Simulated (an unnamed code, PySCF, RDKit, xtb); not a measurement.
# Which structure has the formula [C2H5]+?, part 2 of 2

Only the formula [C2H5]+ is given (charge +1). Aim: find the structure of lowest free energy at 600 K, then its properties.

xtb, the unnamed code and PySCF; isolated molecules. Earlier steps stand in the parts before.

**12. Density, orbitals and dipole (PBE0/def2-TZVPD)**

Contents of input.yaml:

```yaml
crystal:
  periodic: [false, false, false]
  atoms:
    - symbol: C
      position_ang: [-0.035234, 0.886545, 2.322080]
    - symbol: C
      position_ang: [0.545554, 1.354068, 3.480243]
    - symbol: H
      position_ang: [0.106182, -0.145165, 2.008020]
    - symbol: H
      position_ang: [-0.652065, 1.539192, 1.708377]
    - symbol: H
      position_ang: [1.154715, 0.698883, 4.098887]
    - symbol: H
      position_ang: [0.396425, 2.383197, 3.799170]
    - symbol: H
      position_ang: [1.164044, 1.426468, 2.321764]
basis:
  gaussian:
    orbitals: def2-TZVPD
total_charge: 1
hamiltonian:
  xc: pbe0
output:
  forces: true
  orbitals: {seedname: orbitals}
```

The run is started by

```sh
$ dft run input.yaml --threads 1 --pin off --max-ram 2610MiB --events-out events.jsonl --progress --plain --runs-dir runs
```

The log of the run, cut to the lines that bear on the results:

```text
Warning: RAYON_NUM_THREADS=1 ignored (pool sized by the plan → 1); use --threads N
Functional definition: PBE0
  name "PBE0"
[...]
603 factors; their error is unknown
[...]
mean field -2143.82097369 eV, -78.7839676489 hartree, gradient 2.3e-5 eV, S^2 0.000000; 0 other end points of the search recorded, 0 dependent functions left out
[...]
reference -2143.82099679 eV, -78.7839684980 hartree; 8, 8 occupied and 111, 111 virtual orbitals, 603 factors
Total energy: -2143.82099679 eV, -78.7839684980 hartree
Atom 0 at    -0.035234     0.886545     2.322080 Å, force     0.078255     0.056662     0.119498 eV/Å
Atom 1 at     0.545554     1.354068     3.480243 Å, force    -0.050388    -0.046962    -0.137201 eV/Å
Atom 2 at     0.106182    -0.145165     2.008020 Å, force     0.000017    -0.008133    -0.001410 eV/Å
Atom 3 at    -0.652065     1.539192     1.708377 Å, force    -0.005889     0.004509    -0.003701 eV/Å
Atom 4 at     1.154715     0.698883     4.098887 Å, force     0.003247    -0.005474     0.005101 eV/Å
Atom 5 at     0.396425     2.383197     3.799170 Å, force    -0.002489     0.007290     0.003073 eV/Å
Atom 6 at     1.164044     1.426468     2.321764 Å, force    -0.022753    -0.007891     0.014639 eV/Å
Dipole moment:     0.124749     0.042026    -0.079512 e Å
```

Run time: 7.6 s. Hardware: 1 thread of AMD EPYC (Zen 3), shared host.

**13. Frequencies after a tight-binding relaxation (GFN2-xTB)**

Contents of start.xyz:

```xyz
7
c056a
C     -0.035234     0.886545     2.322080
C      0.545554     1.354068     3.480243
H      0.106182    -0.145165     2.008020
H     -0.652065     1.539192     1.708377
H      1.154715     0.698883     4.098887
H      0.396425     2.383197     3.799170
H      1.164044     1.426468     2.321764
```

The run is started by

```sh
$ xtb start.xyz --gfn 2 --ohess tight --chrg 1
```

The log of the run, cut to the lines that bear on the results:

```text
* xtb version 6.7.1
[...]
          :  # basis functions                  13          :
[...]
          :  # electrons                        12          :
[...]
          :  Hamiltonian                  GFN2-xTB          :
[...]
          :  net charge                          1          :
          :  unpaired electrons                  0          :
[...]
   *** convergence criteria satisfied after 8 iterations ***
[...]
   *** GEOMETRY OPTIMIZATION CONVERGED AFTER 6 ITERATIONS ***
[...]
   *** convergence criteria satisfied after 3 iterations ***
[...]
         ::                     SUMMARY                     ::
         :::::::::::::::::::::::::::::::::::::::::::::::::::::
         :: total energy              -6.277664712071 Eh    ::
         :: gradient norm              0.000073110984 Eh/a0 ::
         :: HOMO-LUMO gap              4.583407025100 eV    ::
         ::.................................................::
         :: SCC energy                -6.388152261161 Eh    ::
         :: -> isotropic ES            0.126250896417 Eh    ::
         :: -> anisotropic ES         -0.017323759638 Eh    ::
         :: -> anisotropic XC          0.010010281283 Eh    ::
         :: -> dispersion             -0.001019063746 Eh    ::
         :: repulsion energy           0.110487549090 Eh    ::
         :: add. restraining           0.000000000000 Eh    ::
         :: total charge               1.000000000000 e     ::
         :::::::::::::::::::::::::::::::::::::::::::::::::::::
[...]
         6        2.0000           -0.7062521             -19.2181 (HOMO)
         7                         -0.5378150             -14.6347 (LUMO)
[...]
     #   Z          covCN         q      C6AA      α(0)
     1   6 C        3.627    -0.034    21.622     6.699
     2   6 C        3.627    -0.034    21.622     6.699
     3   1 H        0.925     0.185     1.176     1.696
     4   1 H        0.925     0.185     1.176     1.696
     5   1 H        0.925     0.185     1.176     1.696
     6   1 H        0.925     0.185     1.176     1.696
     7   1 H        1.594     0.327     0.630     1.239
[...]
          | TOTAL ENERGY               -6.277664712071 Eh   |
          | TOTAL ENTHALPY             -6.216795037400 Eh   |
          | TOTAL FREE ENERGY          -6.242942432803 Eh   |
          | GRADIENT NORM               0.000073106294 Eh/α |
[...]
```

**14. Electronic excitations (TD-CAM-B3LYP/def2-SVPD)**

An in-house driver calls PySCF's response routines at TD-CAM-B3LYP/def2-SVPD; it has no typed input.

The log of the run:

```text
coarse grid: 5272 points
cycle   1  E = -78.7082094915  dE =  4.257e-01  |g| = 2.462e-01  |ddm| = 3.030e+00
cycle   2  E = -78.7267392549  dE = -1.853e-02  |g| = 1.401e-01  |ddm| = 4.937e-01
cycle   3  E = -78.7316937651  dE = -4.955e-03  |g| = 1.812e-02  |ddm| = 2.219e-01
cycle   4  E = -78.7317843380  dE = -9.057e-05  |g| = 5.831e-03  |ddm| = 4.048e-02
cycle   5  E = -78.7317940324  dE = -9.694e-06  |g| = 6.799e-04  |ddm| = 9.577e-03
final grid: 49280 points
cycle   6  E = -78.7473662629  dE = -2.185e-05  |g| = 1.774e-03  |ddm| = 3.187e-02
cycle   7  E = -78.7473668504  dE = -5.875e-07  |g| = 1.137e-03  |ddm| = 4.862e-03
cycle   8  E = -78.7473671746  dE = -3.243e-07  |g| = 1.077e-04  |ddm| = 1.612e-03
cycle   9  E = -78.7473671778  dE = -3.209e-09  |g| = 4.378e-05  |ddm| = 2.367e-04
cycle  10  E = -78.7473671784  dE = -5.055e-10  |g| = 1.007e-05  |ddm| = 7.051e-05
converged SCF energy = -78.7473671784

Static polarisability (au): isotropic 20.548, principal 17.200 19.141 25.302

Singlet excitations
state   eV       nm        f      main configurations
  1   7.3373    169.0   0.00080   H->L 0.99
  2   8.5789    144.5   0.06700   H-1->L 0.80, H-2->L 0.18
  3  10.3896    119.3   0.00000   H-3->L 0.76, H->L+1 0.21
  4  10.7348    115.5   0.22285   H-2->L 0.79, H-1->L 0.17
  5  11.0266    112.4   0.00000   H->L+1 0.75, H-3->L 0.23
  6  11.8878    104.3   0.14175   H-1->L+1 0.86
  7  12.4281     99.8   0.00000   H->L+2 0.96
  8  12.9444     95.8   0.01761   H-1->L+2 0.85

Triplet excitations (Tamm-Dancoff, eV): 6.6251 6.6924 8.9732
```

The roots found:

| excited state | energy (eV) | strength |
| --- | --- | --- |
| 1 | 7.337 | 0.0008 |
| 2 | 8.579 | 0.0670 |
| 3 | 10.390 | 0.0000 |
| 4 | 10.735 | 0.2228 |
| 5 | 11.027 | 0.0000 |
| 6 | 11.888 | 0.1417 |
| 7 | 12.428 | 0.0000 |
| 8 | 12.944 | 0.0176 |

**15. NMR shieldings (GIAO PBE0/pcSseg-1)**

An in-house driver calls PySCF's response routines at GIAO PBE0/pcSseg-1; it has no typed input.

The log of the run:

```text
coarse grid: 5272 points
cycle   1  E = -78.7185651004  dE =  3.751e-01  |g| = 1.771e-01  |ddm| = 1.989e+00
cycle   2  E = -78.7279903701  dE = -9.425e-03  |g| = 1.066e-01  |ddm| = 3.476e-01
cycle   3  E = -78.7310232216  dE = -3.033e-03  |g| = 1.466e-02  |ddm| = 8.520e-02
cycle   4  E = -78.7310639942  dE = -4.077e-05  |g| = 5.579e-03  |ddm| = 1.333e-02
cycle   5  E = -78.7310720713  dE = -8.077e-06  |g| = 7.239e-04  |ddm| = 4.237e-03
final grid: 49280 points
cycle   6  E = -78.7419229821  dE = -2.056e-05  |g| = 3.705e-03  |ddm| = 1.161e-02
cycle   7  E = -78.7419236644  dE = -6.824e-07  |g| = 3.437e-03  |ddm| = 4.727e-03
cycle   8  E = -78.7419266734  dE = -3.009e-06  |g| = 1.331e-04  |ddm| = 2.207e-03
cycle   9  E = -78.7419266766  dE = -3.267e-09  |g| = 7.189e-05  |ddm| = 1.321e-04
cycle  10  E = -78.7419266778  dE = -1.175e-09  |g| = 2.408e-05  |ddm| = 5.892e-05
cycle  11  E = -78.7419266779  dE = -1.443e-10  |g| = 2.881e-06  |ddm| = 1.672e-05
converged SCF energy = -78.7419266779

GIAO shielding tensors (ppm)
atom      isotropic    diamagn.    paramagn.     s11        s22        s33       span
  0 C       23.370     257.609    -234.238    -78.065    -21.830    170.006    248.071
  1 C       23.360     256.428    -233.067    -78.075    -21.847    170.004    248.079
  2 H       23.077      31.833      -8.756     20.823     23.135     25.274      4.451
  3 H       23.077      30.478      -7.400     20.823     23.135     25.274      4.451
  4 H       23.077      25.057      -1.980     20.823     23.135     25.274      4.451
  5 H       23.077      23.701      -0.624     20.823     23.135     25.274      4.452
  6 H       31.120      32.054      -0.934     23.594     34.494     35.272     11.678
```

Isotropic shieldings (absolute, not shifts):

| atoms | shielding (ppm) |
| --- | --- |
| C1 | 23.4 |
| C2 | 23.4 |
| H3 | 23.08 |
| H4 | 23.08 |
| H5 | 23.08 |
| H6 | 23.08 |
| H7 | 31.12 |

**16. One electron fewer at the same geometry (PBE0/def2-TZVPD)**

Edit input.yaml of step 12 so:

```diff
@@ -1 +1,4 @@
+basis:
+  gaussian:
+    orbitals: def2-TZVPD
 crystal:
@@ -17,10 +20,7 @@
       position_ang: [1.164044, 1.426468, 2.321764]
-basis:
-  gaussian:
-    orbitals: def2-TZVPD
-total_charge: 1
+total_charge: 2
+magnetization:
+  spin_polarized: true
+  initial_magnetization: 1
 hamiltonian:
-  xc: pbe0
-output:
-  forces: true
-  orbitals: {seedname: orbitals}
+  xc: {name: PBE0}
```

The run is started by

```sh
$ dft run input.yaml --threads 1 --pin off --max-ram 2610MiB --events-out events.jsonl --progress --plain --runs-dir runs
```

The log of the run:

```text
Warning: RAYON_NUM_THREADS=1 ignored (pool sized by the plan → 1); use --threads N
[... 2 set-up lines as earlier in the session ...]
  parameter a = 0.25
  parameter kappa = 0.804
  parameter beta = 0.06672455060314922
  exchange = (1 - a)*pbe_x(kappa = kappa, mu = beta*pi^2/3) + a*exact_x
  correlation = pbe_c(beta = beta)
603 factors; their error is unknown
mean field evaluation 1: about -2113.5194 eV, gradient 4.5e1 eV
mean field evaluation 2: about -2117.1204 eV, gradient 3.5e1 eV
mean field evaluation 4: about -2122.9214 eV, gradient 5.8e-1 eV
mean field evaluation 8: about -2122.9117 eV, gradient 2.0e-2 eV
mean field evaluation 16: about -2122.9117 eV, gradient 8.3e-5 eV
mean field -2122.91166918 eV, -78.0155648811 hartree, gradient 3.8e-6 eV, S^2 0.754369; 2 other end points of the search recorded, 0 dependent functions left out
reference -2122.91169085 eV, -78.0155656775 hartree; 8, 7 occupied and 111, 112 virtual orbitals, 603 factors
Total energy: -2122.91169085 eV, -78.0155656775 hartree
```

Wall time 14 s (1 thread of AMD EPYC (Zen 3), shared host).

Difference from the parent: 20.91 eV.

**17. One electron more at the same geometry (PBE0/def2-TZVPD)**

Edit input.yaml of step 16 so:

```diff
@@ -1,4 +1 @@
-basis:
-  gaussian:
-    orbitals: def2-TZVPD
 crystal:
@@ -20,3 +17,5 @@
       position_ang: [1.164044, 1.426468, 2.321764]
-total_charge: 2
+basis:
+  gaussian:
+    orbitals: def2-TZVPD
 magnetization:
@@ -26 +25,3 @@
   xc: {name: PBE0}
+scf:
+  lower_state_search: off
```

The run is started by

```sh
$ dft run input.yaml --threads 1 --pin off --max-ram 2610MiB --events-out events.jsonl --progress --plain --runs-dir runs
```

The log of the run, cut to the lines that bear on the results:

```text
Warning: RAYON_NUM_THREADS=1 ignored (pool sized by the plan → 1); use --threads N
[... 2 set-up lines as earlier in the session ...]
[...]
603 factors; their error is unknown
[...]
mean field -2149.87357254 eV, -79.0063965543 hartree, gradient 2.4e-6 eV, S^2 0.759352; 0 other end points of the search recorded, 0 dependent functions left out
reference -2149.87360061 eV, -79.0063975858 hartree; 9, 8 occupied and 110, 111 virtual orbitals, 603 factors
Total energy: -2149.87360061 eV, -79.0063975858 hartree
Checks for a lower state left out: stability, starts, cluster_reference, orbital_swaps, neighbouring_geometries, increment
```

Run time: 5.1 s. Hardware: 1 thread of AMD EPYC (Zen 3), shared host.

Parent less the species with the added electron: 6.05 eV.

**18. The triplet at the same geometry (PBE0/def2-TZVPD)**

Contents of input.yaml:

```yaml
crystal:
  periodic: [false, false, false]
  atoms:
    - {symbol: C, position_ang: [-0.035234, 0.886545, 2.322080]}
    - {symbol: C, position_ang: [0.545554, 1.354068, 3.480243]}
    - {symbol: H, position_ang: [0.106182, -0.145165, 2.008020]}
    - {symbol: H, position_ang: [-0.652065, 1.539192, 1.708377]}
    - {symbol: H, position_ang: [1.154715, 0.698883, 4.098887]}
    - {symbol: H, position_ang: [0.396425, 2.383197, 3.799170]}
    - {symbol: H, position_ang: [1.164044, 1.426468, 2.321764]}
basis:
  gaussian: {orbitals: def2-TZVPD}
total_charge: 1
magnetization: {spin_polarized: true, initial_magnetization: 2}
hamiltonian: {xc: pbe0}
```

The run is started by

```sh
$ dft run input.yaml --threads 1 --pin off --max-ram 2610MiB --events-out events.jsonl --progress --plain --runs-dir runs
```

The log of the run, cut to the lines that bear on the results:

```text
Warning: RAYON_NUM_THREADS=1 ignored (pool sized by the plan → 1); use --threads N
[... 7 set-up lines as earlier in the session ...]
603 factors; their error is unknown
mean field evaluation 1: about -2127.7211 eV, gradient 4.5e1 eV
mean field evaluation 2: about -2122.8876 eV, gradient 5.3e1 eV
mean field evaluation 4: about -2137.1325 eV, gradient 1.5e0 eV
mean field evaluation 8: about -2137.1493 eV, gradient 3.5e-2 eV
mean field evaluation 16: about -2137.1421 eV, gradient 1.9e-3 eV
mean field evaluation 32: about -2137.2750 eV, gradient 1.7e-2 eV
mean field evaluation 64: about -2137.0854 eV, gradient 5.7e0 eV
mean field -2137.27499076 eV, -78.5434072135 hartree, gradient 6.8e-6 eV, S^2 2.007352; 2 other end points of the search recorded, 0 dependent functions left out
reference -2137.27501485 eV, -78.5434080987 hartree; 9, 7 occupied and 110, 112 virtual orbitals, 603 factors
Total energy: -2137.27501485 eV, -78.5434080987 hartree
```

Wall time 78 s (1 thread of AMD EPYC (Zen 3), shared host).

It lies 6.55 eV above the singlet.

**19. Stability of the closed-shell solution (PBE0/def2-SVP)**

Contents of run.py:

```python
from pyscf import gto, dft

mol = gto.M(
    atom=[
    ('C', (-0.035234, 0.886545, 2.322080)),
    ('C', (0.545554, 1.354068, 3.480243)),
    ('H', (0.106182, -0.145165, 2.008020)),
    ('H', (-0.652065, 1.539192, 1.708377)),
    ('H', (1.154715, 0.698883, 4.098887)),
    ('H', (0.396425, 2.383197, 3.799170)),
    ('H', (1.164044, 1.426468, 2.321764)),
],
    spin=0,
    charge=1,
    basis='def2-svp',
    max_memory=1860,
    verbose=3,
)

myscf = dft.RKS(mol, xc='pbe0')
myscf = myscf.density_fit(auxbasis='def2-universal-jkfit')
myscf.grids.level = 3
myscf.max_cycle = 100
myscf.kernel()
if not myscf.converged:
    myscf = myscf.newton().run(myscf.mo_coeff, myscf.mo_occ)

etot = myscf.e_tot
print('E(%s) = %.9f' % ('PBE0', etot))
mo_i, mo_e, stable_i, stable_e = myscf.stability(internal=True, external=True, return_status=True)
print('stable: internal', stable_i, 'external', stable_e)
```

The run is started by

```sh
$ OMP_NUM_THREADS=1 python run.py
```

The log of the run:

```text
converged SCF energy = -78.6969655871887
E(PBE0) = -78.696965587
<class 'pyscf.df.df_jk.DFRKS'> wavefunction is stable in the internal stability analysis
<class 'pyscf.df.df_jk.DFRKS'> wavefunction is stable in the real -> complex stability analysis
<class 'pyscf.df.df_jk.DFRKS'> wavefunction is stable in the RHF/RKS -> UHF/UKS stability analysis
stable: internal True external True
```

**20. What came out**

What follows sums up all 2 parts.

```
                                                      quantity                                                                  value
                                        lowest structure found                                         hydrogen-bridged, singlet, C2v
                                                 next finalist                            [CH2+]C, triplet, 84.1 kcal/mol higher in G
                     share at equilibrium, among the finalists                                                                100.0 %
                                                        funnel  1 starts, 1 minima at GFN2-xTB, 2 screening runs, 2 relaxed, 2 ranked
harmonic wavenumbers, lowest and highest (r2SCAN-D4/def2-TZVP)                                                      626 and 3241 cm⁻¹
                           rotational constants, same geometry                                             3.547, 0.8943, 0.7968 cm⁻¹
                                 HOMO energy (PBE0/def2-TZVPD)                                                              -17.96 eV
                                 LUMO energy (PBE0/def2-TZVPD)                                                               -8.56 eV
                               HOMO–LUMO gap (PBE0/def2-TZVPD)                                                                9.40 eV
                    lowest excitation (TD-CAM-B3LYP/def2-SVPD)                                                    7.34 eV (f = 0.001)
                  strongest of the states computed, same level                                                   10.73 eV (f = 0.223)
           lowest triplet excitation, same level, Tamm-Dancoff                                                                6.63 eV
                                    vertical ionisation energy                                                               20.91 eV
                vertical recombination energy (electron added)                                                                6.05 eV
                                 vertical triplet less singlet                                                               +6.55 eV
```

The lowest structure found is a hydrogen-bridged structure, in which H7 bridges C1 and C2 (1.315 and 1.315 Å). Among the finalists first place is clear (84.1 kcal/mol); structures outside the list aren't covered. r2SCAN-D4/def2-TZVP, HF/def2-TZVPP and MP2/def2-TZVPP already put its bonding pattern lowest among the structures in one piece. Lowest found is not proven lowest: the search is finite, and each finalist counts with one conformer. Patterns outside the rules of the enumeration were met only by chance.
